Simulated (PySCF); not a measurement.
Molecule: SMILES CCCCNC, C$_{5}$H$_{13}$N.

Molfile (atoms numbered from 1):
```
C5H13N
     RDKit          3D

 19 18  0  0  0  0  0  0  0  0999 V2000
   -2.9743    0.7482   -0.1797 C   0  0  0  0  0  0  0  0  0  0  0  0
   -1.5523    0.5629   -0.6845 C   0  0  0  0  0  0  0  0  0  0  0  0
   -0.5887    0.0859    0.3920 C   0  0  0  0  0  0  0  0  0  0  0  0
    0.8285   -0.1274   -0.1105 C   0  0  0  0  0  0  0  0  0  0  0  0
    1.7211   -0.5146    0.9538 N   0  0  0  0  0  0  0  0  0  0  0  0
    3.0803   -0.7335    0.5339 C   0  0  0  0  0  0  0  0  0  0  0  0
   -3.6466    1.1017   -0.9762 H   0  0  0  0  0  0  0  0  0  0  0  0
   -3.0136    1.4833    0.6402 H   0  0  0  0  0  0  0  0  0  0  0  0
   -3.3868   -0.1973    0.2083 H   0  0  0  0  0  0  0  0  0  0  0  0
   -1.1817    1.5147   -1.1050 H   0  0  0  0  0  0  0  0  0  0  0  0
   -1.5474   -0.1555   -1.5234 H   0  0  0  0  0  0  0  0  0  0  0  0
   -0.9664   -0.8604    0.8236 H   0  0  0  0  0  0  0  0  0  0  0  0
   -0.5580    0.8084    1.2253 H   0  0  0  0  0  0  0  0  0  0  0  0
    0.8128   -0.8583   -0.9543 H   0  0  0  0  0  0  0  0  0  0  0  0
    1.2044    0.8164   -0.5474 H   0  0  0  0  0  0  0  0  0  0  0  0
    1.3589   -1.3421    1.4221 H   0  0  0  0  0  0  0  0  0  0  0  0
    3.5130    0.2096    0.1597 H   0  0  0  0  0  0  0  0  0  0  0  0
    3.2010   -1.4866   -0.2773 H   0  0  0  0  0  0  0  0  0  0  0  0
    3.6958   -1.0554    1.3876 H   0  0  0  0  0  0  0  0  0  0  0  0
  1  2  1  0
  2  3  1  0
  3  4  1  0
  4  5  1  0
  5  6  1  0
  1  7  1  0
  1  8  1  0
  1  9  1  0
  2 10  1  0
  2 11  1  0
  3 12  1  0
  3 13  1  0
  4 14  1  0
  4 15  1  0
  5 16  1  0
  6 17  1  0
  6 18  1  0
  6 19  1  0
M  END
```

Geometry PBE0-D3(BJ)/def2-SVP throughout; GIAO in PySCF 2.14, gas phase, one conformer, non-relativistic; equivalent atoms averaged; functional PBE0.

Question: How do the shifts δ (against TMS, NH3 at the same level) depend on the basis set? (a selection of nuclei; ppm; last column core-seconds on shared hosts with different chips, so compare them loosely)

Answer: 
```csv
basis set,functions,C4,C6,C3,C2,C1,N5,H17/H18/H19,H7/H8/H9,H16,core-s
STO-3G,43,45.5,36.7,29.2,25.9,20.3,7.7,1.38,0.74,-1.29,3
6-31G,80,52.4,36.6,34.7,22.6,16.6,31.7,2.49,1.12,-0.73,6.3
pcSseg-0,80,56.7,41.0,36.8,22.6,18.1,34.5,2.52,1.13,-1.52,7.2
6-31G*,110,51.8,36.6,33.7,22.2,16.1,30.7,2.32,0.99,-0.59,12
def2-SVP,149,53.1,36.6,35.0,22.6,15.8,39.8,2.21,0.86,-0.82,17
cc-pVDZ,149,54.8,37.4,37.2,25.0,17.0,44.3,2.31,0.91,-0.86,17
pcSseg-1,167,56.1,38.5,36.9,24.0,16.6,46.3,2.45,1.01,-0.69,24
"6-311+G(2d,p)",240,55.4,37.4,36.9,24.0,15.7,45.9,2.48,0.94,-0.43,31
aug-cc-pVDZ,255,54.1,36.4,37.0,24.6,15.8,44.8,2.57,1.03,-0.25,37
def2-TZVP,264,57.0,38.4,37.9,24.9,16.5,47.6,2.45,0.95,-0.48,31
```

Question: Which nucleus among those listed moves most, in ppm?

Answer: N5 (amine nitrogen): from 7.7 ppm with STO-3G to 47.6 ppm with def2-TZVP. The smallest spread is 0.39 ppm, at H7/H8/H9. Proton shifts span only some 12 ppm, so a few tenths of a ppm matter as much there as several ppm in carbon.

Question: Taking the largest basis, def2-TZVP (264 functions), as the yardstick, rank the others by their worst heavy-atom deviation.

Answer: pcSseg-1 1.3 ppm (167 functions), 6-311+G(2d,p) 1.7 ppm (240 functions), aug-cc-pVDZ 2.9 ppm (255 functions), cc-pVDZ 3.3 ppm (149 functions), def2-SVP 7.8 ppm (149 functions), pcSseg-0 13.1 ppm (80 functions), 6-31G 15.9 ppm (80 functions), 6-31G* 16.9 ppm (110 functions), STO-3G 39.9 ppm (43 functions).

A small basis that lands close on one nucleus may do so by chance; judge by the trend and by all nuclei.

Hardware used for the timed runs behind this: one thread of Arm Neoverse V1 (where recorded). Some machines were shared with other jobs.
